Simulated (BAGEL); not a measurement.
# A workflow on BH2Cl (SMILES [H]B([H])Cl), part 2 of 2

BAGEL 1.2.2.

### 4 Outcome

The summary covers parts 1 to 2.

| quantity | value |
| --- | --- |
| run 1, HF/cc-pVDZ: total energy at the end | -485.37480 Eh |
| run 1, HF/cc-pVDZ: lowest harmonic wavenumber | 842 cm⁻¹ |
| run 1, HF/cc-pVDZ: highest harmonic wavenumber | 2849 cm⁻¹ |
| run 1, HF/cc-pVDZ: zero-point energy | 58.1 kJ/mol |
| run 2, CIS/cc-pVDZ: ground-state or mean-field energy | -485.37480 Eh |
| run 2, CIS/cc-pVDZ: lowest excitation energy | 6.25 eV |

**Reading.** All 6 modes (run 1, HF/cc-pVDZ) are real, so the shape is a minimum at this level. The brightest of the 4 transitions from the ground state lies at 8.78 eV (141 nm, f = 0.120); the lowest, at 6.25 eV, has f = 0.000. The basis has no diffuse functions, so Rydberg states are missing or pushed up, and the true lowest state may lie lower.

Timing: of two timed runs behind this (inputs of 4 atoms), the shorter took 0.3 s of wall time and the longer 9.3 s, on one thread of Arm Neoverse V1. Launch command: `BAGEL_NUM_THREADS=1 BAGEL input.json > input.out`. The hosts were shared, so the times are rough.
